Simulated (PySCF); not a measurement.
**H2O: NMR shifts at several levels of theory**

Aim: compute the NMR shifts of H2O (`O`) at several levels, and see how far they spread and what each costs.

The runs use PySCF 2.14.0, with density-fitted response routines of our own; the level of theory stands in each step. All values are computed, except where a source is named. Atoms count from 0, in the outputs and in this text.

**1. The molecule as given**

3 atoms, charge 0, multiplicity 1; geometry from: GFN2-xTB.

Bonds of the start (Å): O0–H1 0.96, O0–H2 0.96.

**2. NMR shieldings: mPW1PW91/MINI**

The job: settings as JSON, then the geometry in Å.

```
{"job": {"kind": "nmr", "xc": "mPW1PW91", "basis": "MINI", "pop": false}, "charge": 0, "multiplicity": 1}
O      0.004291     0.378521    -0.002555
H     -0.768585    -0.189524    -0.011120
H      0.775774    -0.191535     0.001121
```

Level: GIAO mPW1PW91/MINI NMR shielding, non-relativistic, gas phase.

On the command line:

```console
> OMP_NUM_THREADS=1 python probes_run.py task.json out
```

The driver reads the jobs from task.json and runs them one after another.

What it wrote:

```text
coarse grid: 2328 points
cycle   1  E = -75.7497156475  dE =  1.101e-01  |g| = 4.143e-01  |ddm| = 1.717e+00
cycle   2  E = -75.7866334190  dE = -3.692e-02  |g| = 2.879e-01  |ddm| = 1.120e+00
cycle   3  E = -75.8149521305  dE = -2.832e-02  |g| = 1.726e-03  |ddm| = 4.350e-01
cycle   4  E = -75.8149533734  dE = -1.243e-06  |g| = 1.227e-04  |ddm| = 3.734e-03
final grid: 21952 points
cycle   5  E = -75.8228511374  dE = -1.480e-06  |g| = 1.804e-03  |ddm| = 6.489e-03
cycle   6  E = -75.8228517522  dE = -6.149e-07  |g| = 1.219e-03  |ddm| = 4.561e-03
cycle   7  E = -75.8228522591  dE = -5.069e-07  |g| = 3.713e-06  |ddm| = 1.816e-03
cycle   8  E = -75.8228522591  dE = -7.248e-12  |g| = 6.517e-08  |ddm| = 1.138e-05
converged SCF energy = -75.8228522591

GIAO shielding tensors (ppm)
atom      isotropic    diamagn.    paramagn.     s11        s22        s33       span
  0 O      375.866     382.351      -6.485    368.051    370.762    388.786     20.735
  1 H       30.647      26.548       4.099     24.189     26.197     41.554     17.365
  2 H       30.646      26.549       4.098     24.189     26.197     41.553     17.364
```

Run time: 0.12 s. Hardware: 1 thread of Intel Xeon at 2.30GHz, shared host.

Shifts follow as δ = σ(reference) − σ, with reference shieldings (ppm) from runs at the same level and on the same kind of geometry: 1H TMS 30.72, 17O H2O 375.9. The references are single molecules in the gas phase, so shifts against H2O, NH3, PH3, H3PO4 or CFCl3 are not on the usual liquid scales and can be off by tens of ppm. This molecule is itself the reference for 17O, where its shift is zero by definition. Atoms listed in one row are averaged.

| atoms | environment | σ (ppm) | δ (ppm) |
| --- | --- | --- | --- |
| H1, H2 | hydrogen on an oxygen | 30.65 | 0.07 |
| O0 | oxygen bonded to 2 H | 375.9 | 0.0 |

**3. NMR shieldings: WP04/MINI**

The job: settings as JSON, then the geometry in Å.

```
{"job": {"kind": "nmr", "xc": "WP04", "basis": "MINI", "pop": false}, "charge": 0, "multiplicity": 1}
O      0.004291     0.378521    -0.002555
H     -0.768585    -0.189524    -0.011120
H      0.775774    -0.191535     0.001121
```

Level: GIAO WP04/MINI NMR shielding, non-relativistic, gas phase.

What it wrote:

```text
coarse grid: 2328 points
cycle   1  E = -77.2693224908  dE =  1.169e-01  |g| = 4.634e-01  |ddm| = 1.698e+00
cycle   2  E = -77.3038737380  dE = -3.455e-02  |g| = 3.754e-01  |ddm| = 1.377e+00
cycle   3  E = -77.3541105772  dE = -5.024e-02  |g| = 3.111e-03  |ddm| = 6.031e-01
cycle   4  E = -77.3541139793  dE = -3.402e-06  |g| = 8.563e-05  |ddm| = 5.040e-03
final grid: 21952 points
cycle   5  E = -77.3649605131  dE = -2.343e-06  |g| = 2.934e-03  |ddm| = 9.956e-03
cycle   6  E = -77.3649616950  dE = -1.182e-06  |g| = 2.297e-03  |ddm| = 8.179e-03
cycle   7  E = -77.3649635624  dE = -1.867e-06  |g| = 1.461e-06  |ddm| = 3.585e-03
cycle   8  E = -77.3649635624  dE = -1.066e-12  |g| = 2.003e-07  |ddm| = 4.430e-06
converged SCF energy = -77.3649635624

GIAO shielding tensors (ppm)
atom      isotropic    diamagn.    paramagn.     s11        s22        s33       span
  0 O      362.373     384.686     -22.312    352.732    364.634    369.754     17.022
  1 H       29.875      25.629       4.246     23.415     25.402     40.807     17.392
  2 H       29.874      25.630       4.244     23.415     25.402     40.806     17.391
```

Wall time 0.12 s (1 thread of Intel Xeon at 2.30GHz, shared host).

In short: δ O0 0.0, H1 0.55 ppm (means over like atoms).

**4. NMR shieldings: B97-2/MINI**

The job: settings as JSON, then the geometry in Å.

```
{"job": {"kind": "nmr", "xc": "B97-2", "basis": "MINI", "pop": false}, "charge": 0, "multiplicity": 1}
O      0.004291     0.378521    -0.002555
H     -0.768585    -0.189524    -0.011120
H      0.775774    -0.191535     0.001121
```

Level: GIAO B97-2/MINI NMR shielding, non-relativistic, gas phase.

What it wrote:

```text
coarse grid: 2328 points
cycle   1  E = -75.7434701501  dE =  1.155e-01  |g| = 4.185e-01  |ddm| = 1.714e+00
cycle   2  E = -75.7783635968  dE = -3.489e-02  |g| = 3.045e-01  |ddm| = 1.163e+00
cycle   3  E = -75.8104280759  dE = -3.206e-02  |g| = 1.584e-03  |ddm| = 4.684e-01
cycle   4  E = -75.8104291335  dE = -1.058e-06  |g| = 1.114e-04  |ddm| = 3.549e-03
final grid: 21952 points
cycle   5  E = -75.8173109534  dE = -1.364e-06  |g| = 1.891e-03  |ddm| = 7.104e-03
cycle   6  E = -75.8173115648  dE = -6.114e-07  |g| = 1.332e-03  |ddm| = 4.840e-03
cycle   7  E = -75.8173121764  dE = -6.116e-07  |g| = 3.337e-06  |ddm| = 2.021e-03
cycle   8  E = -75.8173121764  dE = -5.485e-12  |g| = 3.187e-08  |ddm| = 9.375e-06
converged SCF energy = -75.8173121764

GIAO shielding tensors (ppm)
atom      isotropic    diamagn.    paramagn.     s11        s22        s33       span
  0 O      372.640     382.315      -9.674    365.311    367.014    385.595     20.284
  1 H       30.666      26.508       4.158     24.238     26.279     41.480     17.242
  2 H       30.665      26.509       4.156     24.238     26.279     41.479     17.240
```

Run time: 0.11 s. Hardware: 1 thread of Intel Xeon at 2.30GHz, shared host.

Key values: δ O0 0.0, H1 0.10 ppm (means over like atoms).

**5. Shielding tensors: BHandHLYP/MINI**

The job: settings as JSON, then the geometry in Å.

```
{"job": {"kind": "nmr", "xc": "BHandHLYP", "basis": "MINI", "pop": false}, "charge": 0, "multiplicity": 1}
O      0.004291     0.378521    -0.002555
H     -0.768585    -0.189524    -0.011120
H      0.775774    -0.191535     0.001121
```

Method: GIAO BHandHLYP/MINI NMR shielding, non-relativistic, gas phase.

What it wrote:

```text
coarse grid: 2328 points
cycle   1  E = -75.7442845582  dE =  6.921e-02  |g| = 3.808e-01  |ddm| = 1.724e+00
cycle   2  E = -75.7910627411  dE = -4.678e-02  |g| = 1.691e-01  |ddm| = 8.830e-01
cycle   3  E = -75.8005313395  dE = -9.469e-03  |g| = 4.690e-03  |ddm| = 2.422e-01
cycle   4  E = -75.8005412676  dE = -9.928e-06  |g| = 2.027e-04  |ddm| = 9.788e-03
final grid: 21952 points
cycle   5  E = -75.8061592859  dE = -1.047e-06  |g| = 7.999e-04  |ddm| = 3.890e-03
cycle   6  E = -75.8061594685  dE = -1.826e-07  |g| = 3.475e-04  |ddm| = 1.730e-03
cycle   7  E = -75.8061595092  dE = -4.067e-08  |g| = 5.512e-06  |ddm| = 5.042e-04
cycle   8  E = -75.8061595092  dE = -2.464e-11  |g| = 4.571e-07  |ddm| = 2.268e-05
converged SCF energy = -75.8061595092

GIAO shielding tensors (ppm)
atom      isotropic    diamagn.    paramagn.     s11        s22        s33       span
  0 O      383.572     382.587       0.985    375.397    378.697    396.622     21.225
  1 H       30.504      26.543       3.961     23.953     25.856     41.703     17.750
  2 H       30.503      26.543       3.960     23.952     25.856     41.701     17.749
```

Wall time 0.11 s (1 thread of Intel Xeon at 2.30GHz, shared host).

In short: δ O0 0.0, H1 0.37 ppm (means over like atoms).

**6. NMR shieldings: CAM-B3LYP/MINI**

The job: settings as JSON, then the geometry in Å.

```
{"job": {"kind": "nmr", "xc": "CAM-B3LYP", "basis": "MINI", "pop": false}, "charge": 0, "multiplicity": 1}
O      0.004291     0.378521    -0.002555
H     -0.768585    -0.189524    -0.011120
H      0.775774    -0.191535     0.001121
```

Level: GIAO CAM-B3LYP/MINI NMR shielding, non-relativistic, gas phase.

What it wrote:

```text
coarse grid: 2328 points
cycle   1  E = -75.7473439046  dE =  7.161e-02  |g| = 3.842e-01  |ddm| = 1.732e+00
cycle   2  E = -75.7926270717  dE = -4.528e-02  |g| = 1.940e-01  |ddm| = 9.221e-01
cycle   3  E = -75.8048125315  dE = -1.219e-02  |g| = 5.191e-03  |ddm| = 2.709e-01
cycle   4  E = -75.8048255034  dE = -1.297e-05  |g| = 4.064e-04  |ddm| = 1.317e-02
cycle   5  E = -75.8048255839  dE = -8.056e-08  |g| = 6.709e-05  |ddm| = 9.453e-04
final grid: 21952 points
cycle   6  E = -75.8144476197  dE = -2.099e-06  |g| = 1.359e-03  |ddm| = 5.969e-03
cycle   7  E = -75.8144480887  dE = -4.689e-07  |g| = 6.572e-04  |ddm| = 2.901e-03
cycle   8  E = -75.8144482340  dE = -1.454e-07  |g| = 7.868e-06  |ddm| = 9.590e-04
cycle   9  E = -75.8144482341  dE = -5.868e-11  |g| = 5.805e-07  |ddm| = 3.597e-05
converged SCF energy = -75.8144482341

GIAO shielding tensors (ppm)
atom      isotropic    diamagn.    paramagn.     s11        s22        s33       span
  0 O      377.585     382.548      -4.963    369.511    374.526    388.718     19.208
  1 H       30.614      26.587       4.027     24.098     26.178     41.567     17.469
  2 H       30.614      26.588       4.026     24.098     26.178     41.566     17.467
```

It took 0.15 s on 1 thread of Intel Xeon at 2.30GHz, shared host.

Key values: δ O0 0.0, H1 0.17 ppm (means over like atoms).

**7. NMR shieldings: wB97X-D/MINI**

The job: settings as JSON, then the geometry in Å.

```
{"job": {"kind": "nmr", "xc": "wB97X-D", "basis": "MINI", "pop": false}, "charge": 0, "multiplicity": 1}
O      0.004291     0.378521    -0.002555
H     -0.768585    -0.189524    -0.011120
H      0.775774    -0.191535     0.001121
```

Method: GIAO wB97X-D/MINI NMR shielding, non-relativistic, gas phase.

What it wrote:

```text
coarse grid: 2328 points
cycle   1  E = -75.7615005364  dE =  4.979e-02  |g| = 3.710e-01  |ddm| = 1.736e+00
cycle   2  E = -75.8076993973  dE = -4.620e-02  |g| = 1.627e-01  |ddm| = 8.518e-01
cycle   3  E = -75.8159857405  dE = -8.286e-03  |g| = 7.244e-03  |ddm| = 2.201e-01
cycle   4  E = -75.8160143597  dE = -2.862e-05  |g| = 7.890e-04  |ddm| = 2.077e-02
cycle   5  E = -75.8160147048  dE = -3.451e-07  |g| = 1.426e-04  |ddm| = 2.002e-03
final grid: 21952 points
cycle   6  E = -75.8229889479  dE = -4.649e-06  |g| = 1.630e-03  |ddm| = 7.852e-03
cycle   7  E = -75.8229897136  dE = -7.657e-07  |g| = 7.014e-04  |ddm| = 3.469e-03
cycle   8  E = -75.8229898742  dE = -1.606e-07  |g| = 1.817e-05  |ddm| = 9.774e-04
cycle   9  E = -75.8229898745  dE = -2.551e-10  |g| = 2.242e-06  |ddm| = 7.153e-05
converged SCF energy = -75.8229898745

GIAO shielding tensors (ppm)
atom      isotropic    diamagn.    paramagn.     s11        s22        s33       span
  0 O      376.693     382.601      -5.908    370.363    370.619    389.096     18.734
  1 H       30.593      26.529       4.063     24.133     26.089     41.556     17.423
  2 H       30.592      26.530       4.062     24.133     26.089     41.554     17.422
```

It took 0.14 s on 1 thread of Intel Xeon at 2.30GHz, shared host.

In short: δ O0 0.0, H1 0.17 ppm (means over like atoms).

(Part 1 of 2 ends here.)
